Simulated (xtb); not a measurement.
xtb input (GFN1-xTB):

```bash
xtb mol.xyz --gfn 1 --sp --chrg -1 --uhf 0
```
mol.xyz:
```
3

O      1.06982681    -0.18778777     0.05497058
N     -0.00660330     0.46114076     0.01021508
O     -1.06404892    -0.21571040    -0.06390877
```

End of the output:

```
         :::::::::::::::::::::::::::::::::::::::::::::::::::::
         ::                     SUMMARY                     ::
         :::::::::::::::::::::::::::::::::::::::::::::::::::::
         :: total energy             -12.693337821618 Eh    ::
         :: gradient norm              0.040212575733 Eh/a0 ::
         :: HOMO-LUMO gap              2.735653367438 eV    ::
         ::.................................................::
         :: SCC energy               -12.719171937967 Eh    ::
         :: -> electrostatic           0.241525512153 Eh    ::
         :: repulsion energy           0.026167743308 Eh    ::
         :: dispersion energy         -0.000333626960 Eh    ::
         :: halogen bond corr.         0.000000000000 Eh    ::
         :: add. restraining           0.000000000000 Eh    ::
         :: total charge              -1.000000000000 e     ::
         :::::::::::::::::::::::::::::::::::::::::::::::::::::

           -------------------------------------------------
          |                Property Printout                |
           -------------------------------------------------

    * Orbital Energies and Occupations

         #    Occupation            Energy/Eh            Energy/eV
      -------------------------------------------------------------
         1        2.0000           -0.5649998             -15.3744
         2        2.0000           -0.4870427             -13.2531
         3        2.0000           -0.3798176             -10.3354
         4        2.0000           -0.3136062              -8.5337
         5        2.0000           -0.3060398              -8.3278
         6        2.0000           -0.3043555              -8.2819
         7        2.0000           -0.2034805              -5.5370
         8        2.0000           -0.1794785              -4.8839
         9        2.0000           -0.1190549              -3.2396 (HOMO)
        10                         -0.0185215              -0.5040 (LUMO)
        11                          0.5805205              15.7968
        12                          0.5806248              15.7996
      -------------------------------------------------------------
                  HL-Gap            0.1005334 Eh            2.7357 eV
             Fermi-level           -0.0687882 Eh           -1.8718 eV

  Mulliken/CM5 charges         n(s)   n(p)   n(d)
     1O    -0.62697 -0.58349   1.777  4.850  0.000
     2N     0.25394  0.16698   1.546  3.200  0.000
     3O    -0.62697 -0.58349   1.777  4.850  0.000

Wiberg/Mayer (AO) data.
largest (>0.10) Wiberg bond orders for each atom

 ---------------------------------------------------------------------------
     #   Z sym  total        # sym  WBO       # sym  WBO       # sym  WBO
 ---------------------------------------------------------------------------
     1   8 O    1.703 --     2 N    1.480     3 O    0.224
     2   7 N    2.960 --     1 O    1.480     3 O    1.480
Note: The following floating-point exceptions are signalling: IEEE_DENORMAL
normal termination of xtb
     3   8 O    1.703 --     2 N    1.480     1 O    0.224
 ---------------------------------------------------------------------------

Topologies differ in total number of bonds
Writing topology from bond orders to xtbtopo.mol

 dipole moment from electron density (au)
     X       Y       Z
  -0.0079   0.5512   0.0122  total (Debye):    1.401

           -------------------------------------------------
          | TOTAL ENERGY              -12.693337821618 Eh   |
          | GRADIENT NORM               0.040212575733 Eh/α |
          | HOMO-LUMO GAP               2.735653367438 eV   |
           -------------------------------------------------

------------------------------------------------------------------------
------------------------------------------------------------------------
 total:
 SCF:
```
